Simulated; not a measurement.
One group Y is varied and pulled off as a radical: Y-Sb(OH)2. All species are isolated molecules in the gas phase. Each species was relaxed from one start; no search for lower structures was made at this level. In the def2 sets, heavy atoms carry core potentials. Strings in code marks are SMILES.

Quantity: electronic energy of homolysis of the metal–ligand bond (relaxed doublet parts, no counterpoise, zero-point or spin–orbit term), in kcal/mol.

Fragment left after the loss: `[OH][Sb][OH]` (H–O–Sb–O torsion -84°, O–Sb–O–H torsion -16°) (neutral, multiplicity 2). Bound species: methyl: `[CH3][Sb]([OH])[OH]` (O–Sb–O–H torsion -90°, O–Sb–O–H torsion -51°) (neutral, multiplicity 1), with this geometry (Å):

```xyz
9

C      1.3116    -0.1998    -0.1536
Sb    -0.6368     0.1851    -1.0359
O     -0.9630     1.5786     0.3755
O     -1.5590    -1.3604    -0.1596
H      1.5803    -1.2566    -0.2970
H      1.2282     0.0343     0.9184
H      2.0818     0.4421    -0.6060
H     -1.7918     2.0490     0.2052
H     -1.2514    -1.4723     0.7530
```

Task: What is the computed electronic energy of homolysis of the metal–ligand bond (relaxed doublet parts, no counterpoise, zero-point or spin–orbit term) (PBE0-D3(BJ)/def2-TZVP // B3LYP-D3(BJ)/def2-SVP)?

Result: 63.9 kcal/mol.
